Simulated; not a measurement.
Candidate structures of CuI, relaxed level by level: CuI (Cmcm, No. 63, 4 atoms in the cell; start mp-1007922; a measured phase of this formula has another space group); CuI (P-3m1, No. 164, 4 atoms in the cell; start mp-570081; a measured phase of this formula has another space group); CuI (R-3m, No. 166, 4 atoms in the cell; start mp-23306; a measured phase of this formula has another space group); CuI (model structure, Pm-3m, No. 221, 2 atoms in the cell); CuI (model structure, started from the HgO type, P6₄22, No. 181, 6 atoms in the cell); zinc-blende CuI. Levels: PBEsol (PAW), r²SCAN (plane waves, PAW).

Which structure has the lowest energy at each level, and how far above it lie the others?

Lowest: PBEsol, CuI (P-3m1, No. 164, 4 atoms in the cell; start mp-570081; a measured phase of this formula has another space group); r²SCAN, CuI (P-3m1, No. 164, 4 atoms in the cell; start mp-570081; a measured phase of this formula has another space group) (within 10 meV/atom of zinc-blende CuI, too close to call). Energies above the lowest of these candidates, meV/atom:

```tsv
structure	PBEsol	r²SCAN
CuI (P-3m1, No. 164, 4 atoms in the cell; start mp-570081; a measured phase of this formula has another space group)	0	0
zinc-blende CuI	15	8
CuI (Cmcm, No. 63, 4 atoms in the cell; start mp-1007922; a measured phase of this formula has another space group)	84	59
CuI (model structure, started from the HgO type, P6₄22, No. 181, 6 atoms in the cell)	117	122
CuI (R-3m, No. 166, 4 atoms in the cell; start mp-23306; a measured phase of this formula has another space group)	275	263
CuI (model structure, Pm-3m, No. 221, 2 atoms in the cell)	727	759
```

Zinc-blende CuI, started here from a generated prototype cell, is the phase measured at room temperature, though PBEsol puts the P-3m1 cell below it.

Static-lattice energies; unlike cells have unlike k meshes, which leaves some meV/atom of uncertainty, and other structures than these can lie lower.

Note: the relaxation could not lower the start's symmetry, so the cell can be a saddle point above a distorted one.

A model structure was made by putting elements into a prototype or built by hand; it is no filed structure, need not be a known phase, and can be a saddle point held by its symmetry.

A start named mp-… is a Materials Project structure, which need not be a measured phase.
